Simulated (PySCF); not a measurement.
Species: 1-pentyne, C5H8.
Cartesian coordinates in Å at the GFN2-xTB level; atoms count from 1:
```
atom  x, y, z in Å
C1     2.9771    0.0422   -0.3504
C2     1.8114   -0.2177   -0.4207
C3     0.3950   -0.5123   -0.4886
C4    -0.4186    0.4235    0.4121
C5    -1.9067    0.1063    0.3362
H6     4.0017    0.2595   -0.2974
H7     0.0606   -0.4082   -1.5255
H8     0.2341   -1.5507   -0.1827
H9    -0.0716    0.3212    1.4429
H10   -0.2452    1.4574    0.1050
H11   -2.0970   -0.9173    0.6533
H12   -2.4733    0.7744    0.9806
H13   -2.2720    0.2222   -0.6825
```

Computed, not measured: delta-SCF UKS SCAN, pcX-2 on the ionised atom, pcseg-1 elsewhere, spin-free X2C (PySCF 2.14.0). Each 1s hole has a ground state of its own, since the core basis sits on the ionised atom alone.

| ionised atom | basis functions | E(ground) (Eh) | E(ionised) (Eh) |
| --- | --- | --- | --- |
| C1 | 141 | -195.23373 | -184.57870 |
| C2 | 141 | -195.23432 | -184.55858 |
| C3 | 141 | -195.22890 | -184.52100 |
| C4 | 141 | -195.22904 | -184.54578 |
| C5 | 141 | -195.22789 | -184.54699 |

Task: Turn these total energies into binding energies.

Result: E(ionised) − E(ground), at 27.2114 eV a hartree:

```
atom             environment  difference (Eh)  binding energy (eV)
  C1  terminal alkyne carbon         10.65503               289.94
  C2           alkyne carbon         10.67574               290.50
  C3      propargylic carbon         10.70790               291.38
  C4        chain CH2 carbon         10.68326               290.71
  C5           methyl carbon         10.68090               290.64
```

Task: How much do the ground-state energies differ, and what would follow from using one of them for all holes?

Result: They run from -195.2343 Eh (core basis on C2) to -195.2279 Eh (on C5), 0.0064 Eh or 0.17 eV apart, though the state is the same; only basis and grid differ. Pairing the ion of C5 with the ground state of C2 would put its binding energy 0.17 eV too high.

Only 1s holes are shown. The unrestricted hole states depart most from a pure doublet (⟨S²⟩ = 0.75; over 0.85 named) for C 1s of C2 (0.86), which makes this value less certain. Isolated species at its GFN2-xTB geometry (one conformer only).

Cost: the PySCF run behind this (13 atoms in its input) took 32 s (wall time) on one thread (processor not recorded).
